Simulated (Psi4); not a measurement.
# BF2 (SMILES F[B]F) at UB2PLYP/cc-pVTZ (density fitting for correlation)

Aim: the energy change on altering one bond length of BF2 at UB2PLYP/cc-pVTZ (density fitting for correlation), from 2 runs. 

Program for the calculation: Psi4 1.11.

### Step 1. The structure to begin with

BF2: 3 atoms, total charge 0, spin state doublet. SMILES: `F[B]F`. Geometry: relaxed at PBE0-D4/def2-TZVP.

Bond lengths: F1–B2 1.306 Å, B2–F3 1.306 Å. Angles: F1–B2–F3 121.1°.

### Step 2. A single-point energy at UB2PLYP/cc-pVTZ (density fitting for correlation)

File input.inp:

```
memory 1.6 GB

molecule mol {
  0 2
  F
  B 1 1.306127
  F 2 1.306177 1 121.13842
  units angstrom
  symmetry c1
}

set {
  reference            uks
  puream               true
  e_convergence        1e-09
  d_convergence        1e-08
  scf_type             pk
  dft_radial_points    99
  dft_spherical_points 590
  num_frozen_docc      3
  maxiter              100
}

result, w = energy("b2plyp/cc-pVTZ", return_wfn=True)
```

Launch:

```bash
$ psi4 -i input.inp -o input.out -n 1
```

input.out:

```text
[...]
  Running in c1 symmetry.
[...]
  Nuclear repulsion =   55.302287879686446
[...]
  Multiplicity = 2
[...]
  Nalpha       = 12
  Nbeta        = 11
[...]
    Number of basis functions: 90
[...]
   @UKS iter   1:  -224.29367160110414   -5.89278e-01   4.97031e-03 ADIIS/DIIS
[...]
   @UKS iter  11:  -224.35137638930743   -8.61178e-12   7.81600e-09 DIIS
[...]
   @S^2 Observed:                7.516650344E-01
[...]
    Orbital Energies [Eh]
    ---------------------
    Alpha Occupied:
       1A    -25.402123     2A    -25.402104     3A     -7.249215
       4A     -1.436774     5A     -1.410083     6A     -0.706197
       7A     -0.660908     8A     -0.617409     9A     -0.607631
      10A     -0.553356    11A     -0.547087    12A     -0.316891
    Alpha Virtual:
      13A      0.028527    14A      0.142392    15A      0.145131
      16A      0.203228    17A      0.218959    18A      0.396097
      19A      0.424375    20A      0.472483    21A      0.549585
      22A      0.560988    23A      0.572826    24A      0.675124
      25A      0.888960    26A      0.901561    27A      0.913122
[...]
  @UKS Final Energy:  -224.35137638930743
   => Energetics <=
    Nuclear Repulsion Energy =             55.3022878796864461
    One-Electron Energy =                -421.2969707921978397
    Two-Electron Energy =                 153.6175934035603632
    DFT Exchange-Correlation Energy =     -11.9742868803563933
    Empirical Dispersion Energy =           0.0000000000000000
    VV10 Nonlocal Energy =                  0.0000000000000000
    Total Energy =                       -224.3513763893074326
[...]
 Multipole Moments:
 ------------------------------------------------------------------------------------
     Multipole            Electronic (a.u.)      Nuclear  (a.u.)        Total (a.u.)
 ------------------------------------------------------------------------------------
 L = 1.  Multiply by 2.5417464519 to convert [e a0] to [Debye]
 Dipole X            :         -0.3227624            0.1763971           -0.1463654
 Dipole Y            :         -0.1819804            0.0995117           -0.0824687
 Dipole Z            :         -0.0000000            0.0000000           -0.0000000
 Magnitude           :                                                    0.1679997
[...]
```

It took 7.2 s on 1 thread of Intel Xeon 6975P-C (Granite Rapids), shared host; peak memory 0.73 GiB.

### Step 3. The distorted shape, same level

File job.json:

```json
{
 "schema_name": "qcschema_input",
 "schema_version": 1,
 "molecule": {
  "schema_name": "qcschema_molecule",
  "schema_version": 2,
  "symbols": ["F", "B", "F"],
  "geometry": [1.10234528, -2.70188128, 0.29027894, 0.52723359, 0.45447913, 0.34260735, -1.51726111, 1.39631863, -0.67009688],
  "molecular_charge": 0,
  "molecular_multiplicity": 2,
  "fix_symmetry": "c1"
 },
 "driver": "energy",
 "model": {
  "method": "b2plyp",
  "basis": "cc-pVTZ"
 },
 "keywords": {
  "reference": "uks",
  "puream": true,
  "e_convergence": 1e-09,
  "d_convergence": 1e-08,
  "scf_type": "pk",
  "dft_radial_points": 99,
  "dft_spherical_points": 590,
  "num_frozen_docc": 3,
  "maxiter": 100
 }
}
```

Launch:

```bash
$ psi4 --qcschema job.json -n 1 --memory 1600MB
```

stdout:

```text
[...]
  Running in c1 symmetry.
[...]
  Nuclear repulsion =   48.593030248730507
[...]
  Multiplicity = 2
[...]
  Nalpha       = 12
  Nbeta        = 11
[...]
    Number of basis functions: 90
[...]
   @UKS iter   1:  -224.19382624423815   -7.77545e-01   5.68150e-03 ADIIS/DIIS
[...]
   @UKS iter  13:  -224.28604245163558   -1.06013e-11   8.89918e-09 DIIS
[...]
   @S^2 Observed:                7.554282958E-01
[...]
    Orbital Energies [Eh]
    ---------------------
    Alpha Occupied:
       1A    -25.448868     2A    -25.335812     3A     -7.312052
       4A     -1.463568     5A     -1.295893     6A     -0.725057
       7A     -0.631429     8A     -0.620486     9A     -0.564297
      10A     -0.482874    11A     -0.481533    12A     -0.364153
    Alpha Virtual:
      13A     -0.020497    14A      0.093646    15A      0.123810
      16A      0.196229    17A      0.209161    18A      0.263094
      19A      0.382853    20A      0.449174    21A      0.463749
      22A      0.541533    23A      0.579856    24A      0.630764
      25A      0.879464    26A      0.891497    27A      0.896855
[...]
  @UKS Final Energy:  -224.28604245163558
   => Energetics <=
    Nuclear Repulsion Energy =             48.5930302487305070
    One-Electron Energy =                -408.2449362327919289
    Two-Electron Energy =                 147.2776486413137320
    DFT Exchange-Correlation Energy =     -11.9117851088878837
    Empirical Dispersion Energy =           0.0000000000000000
    VV10 Nonlocal Energy =                  0.0000000000000000
    Total Energy =                       -224.2860424516355806
[...]
 Multipole Moments:
 ------------------------------------------------------------------------------------
     Multipole            Electronic (a.u.)      Nuclear  (a.u.)        Total (a.u.)
 ------------------------------------------------------------------------------------
 L = 1.  Multiply by 2.5417464519 to convert [e a0] to [Debye]
 Dipole X            :          0.0923238           -0.1503392           -0.0580154
 Dipole Y            :          1.0549903           -0.1858635            0.8691267
 Dipole Z            :         -0.0000000           -0.0000000           -0.0000000
 Magnitude           :                                                    0.8710609
[...]
```

The result, in JSON:

```text
{
 "driver": "energy",
 "model": {
  "method": "b2plyp",
  "basis": "cc-pVTZ"
 },
 "success": true,
 "return_result": -224.47502443761445,
 "properties": {
  "calcinfo_nbasis": 90,
  "calcinfo_nmo": 90,
  "calcinfo_nalpha": 12,
  "calcinfo_nbeta": 11,
  "calcinfo_natom": 3,
  "nuclear_repulsion_energy": 48.59303024873051,
  "return_energy": -224.47502443761445,
  "scf_one_electron_energy": -408.24493623279193,
  "scf_two_electron_energy": 147.27764864131373,
  "scf_xc_energy": -11.911785108887884,
  "scf_dipole_moment": [-0.05801543226541206, 0.8691267256615047, -2.649630906768539e-15],
  "scf_total_energy": -224.28604245163558,
  "scf_iterations": 13
 }
}
```

Wall time 8.1 s (1 thread of Intel Xeon 6975P-C (Granite Rapids), shared host); peak memory 0.72 GiB.

### Step 4. What came out

At UB2PLYP/cc-pVTZ (density fitting for correlation), 3 core orbitals frozen:

| quantity | value |
| --- | --- |
| first shape: total energy | -224.53404 Eh |
| first shape: HOMO energy (SCF part's orbitals) (highest over α and β) | -8.62 eV |
| first shape: LUMO energy (SCF part's orbitals) (lowest over α and β) | -0.84 eV |
| first shape: ⟨S²⟩ | 0.752 |
| distorted shape: total energy | -224.47502 Eh |
| distorted shape: HOMO energy (SCF part's orbitals) (highest over α and β) | -9.91 eV |
| distorted shape: LUMO energy (SCF part's orbitals) (lowest over α and β) | -2.08 eV |
| distorted shape: ⟨S²⟩ | 0.755 |
| energy change with the F1–B2 bond stretched from 1.306 to 1.698 Å | 1.606 eV |

With the F1–B2 bond stretched from 1.306 to 1.698 Å the energy rises by 1.61 eV (155 kJ/mol). The first shape isn't relaxed at this level, so the change isn't measured from a minimum.
